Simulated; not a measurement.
A nudged elastic band was laid between two geometries of C2H4OS + FH (10 atoms, charge 0, multiplicity 1).

Method: RKS BHLYP-D4/cc-pVDZ.

```yaml
movable_images: 5
climbing_image: yes
spring: 5.0 eV/Å²
optimiser: quadratic models (default)
start_path: through a guess of the saddle point
force_threshold: 0.05 eV/Å
iteration_limit: 60
end_points: relaxed
```

First end point:

```xyz
10
Properties=species:S:1:pos:R:3
H 0.956 0.331 1.144
C 0.744 -0.564 0.559
C -0.340 -0.253 -0.430
S -0.867 -1.644 -1.409
O -0.829 0.837 -0.580
H -0.222 2.026 0.466
F 0.256 2.475 1.131
H 0.431 -1.386 1.209
H 1.641 -0.886 0.021
H -1.770 -0.936 -2.112
```

Last end point:

```xyz
10
Properties=species:S:1:pos:R:3
H 0.194 0.923 1.585
C 0.815 -0.741 0.358
C -0.114 -0.371 -0.534
S -1.218 -1.551 -1.250
O -0.301 0.866 -1.007
H 0.072 1.498 -0.380
F 0.233 1.844 1.478
H 0.856 -1.761 0.713
H 1.612 -0.061 0.636
H -2.150 -0.646 -1.598
```

Q: Which bonds break or form, and what moves?

A: Bonds broken: H1–C2, H6–F7. Bonds formed: H1–F7, O5–H6.

Q: Give the energies along the band, and the barrier.

A: It converged. The highest image is number 4 of 0 to 6, 1.81 eV above the first end and 0.71 eV above the last; the last end lies 1.10 eV above the first. Neighbouring images differ by up to 1.5 eV, so the band resolves the path poorly. A vibrational analysis at the climbing image gives one clearly imaginary mode, 1659i cm⁻¹: a first-order saddle point. The orbitals stay closed-shell, which can raise the energy where a bond breaks towards radicals; this wasn't checked here.

```
image  path coordinate (Å)  energy (eV)  H1–C2 (Å)  H6–F7 (Å)  H1–F7 (Å)
    0                 0.00         0.00       1.09       0.93       2.26
    1                 0.58         0.01       1.09       0.93       2.27
    2                 1.17         0.03       1.09       0.93       2.26
    3                 1.75         0.34       1.10       0.97       1.79
    4                 2.33         1.81       1.36       1.36       1.20
    5                 2.83         1.22       1.83       1.70       0.95
    6                 3.34         1.10       2.16       1.90       0.93
```

Q: What is the geometry of the highest image?

A: 
```xyz
10
Properties=species:S:1:pos:R:3:forces:R:3
H 0.417 0.577 1.264 0.00 -0.02 0.00
C 0.716 -0.560 0.574 -0.01 0.01 -0.03
C -0.191 -0.276 -0.470 0.02 -0.01 0.03
S -1.168 -1.527 -1.183 -0.01 0.00 0.00
O -0.393 0.923 -0.865 0.00 0.00 0.00
H -0.066 1.526 -0.062 -0.01 0.00 -0.02
F 0.257 1.762 1.238 0.00 0.01 0.02
H 0.711 -1.575 0.956 0.00 0.00 0.00
H 1.714 -0.161 0.382 0.00 0.00 0.00
H -1.998 -0.690 -1.834 0.00 0.00 0.00
```

Time of the run: 100 s on 2 threads of Intel(R) Xeon(R) 6975P-C (Granite Rapids), on a shared host, peak memory 0.25 GiB.
